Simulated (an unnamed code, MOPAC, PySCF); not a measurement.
One group Y is varied and pulled off as a radical: Y-Sb(OH)2. Gas-phase values, no solvent. Each species was relaxed from one start; no search for lower structures was made at this level. In the def2 sets, heavy atoms carry core potentials. Strings in code marks are SMILES.

Quantity: electronic energy of homolysis of the metal–ligand bond (relaxed doublet parts, no counterpoise, zero-point or spin–orbit term), in kcal/mol. HF references are unrestricted for open shells and restricted for singlets. Semi-empirical values (MOPAC) are differences of heats of formation.

Level 1: PBE0-D3(BJ)/def2-TZVP // B3LYP-D3(BJ)/def2-SVP (unnamed code)
Level 2: frozen-core MP2/def2-TZVPP // B3LYP-D3(BJ)/def2-SVP (unnamed code)
Level 3: HF/6-31G* (LANL2DZ on Sb) // B3LYP-D3(BJ)/def2-SVP (PySCF)
Level 4: AM1 // B3LYP-D3(BJ)/def2-SVP (MOPAC)

| species | level 1 | level 2 | level 3 | level 4 |
|---|---|---|---|---|
| but-3-enyl: `C=CC[CH2][Sb]([OH])[OH]` | 60.1 | 67.7 | 36.0 | 37.1 |
| tert-butyl: `C[C](C)(C)[Sb]([OH])[OH]` | 53.7 | 65.5 | 29.0 | 27.2 |
| cyclopentyl: `[OH][Sb]([OH])[CH]1CCCC1` | 53.9 | 64.0 | 28.2 | 27.2 |
| isopropyl: `C[CH](C)[Sb]([OH])[OH]` | 56.1 | 65.2 | 32.4 | 31.3 |
| trifluoromethyl: `[OH][Sb]([OH])[C](F)(F)F` (H–O–Sb–O torsion 53°, O–Sb–O–H torsion 98°) | 56.5 | 60.9 | 29.9 | 28.2 |
| n-butyl: `[CH2](CCC)[Sb]([OH])[OH]` | 59.9 | 67.2 | 36.1 | 36.9 |
| ethyl: `[OH][Sb]([OH])[CH2]C` | 59.3 | 66.0 | 35.7 | 36.7 |
| 2,2,2-trifluoroethyl: `[OH][Sb]([OH])[CH2]C(F)(F)F` | 62.1 | 67.9 | 38.2 | 43.7 |
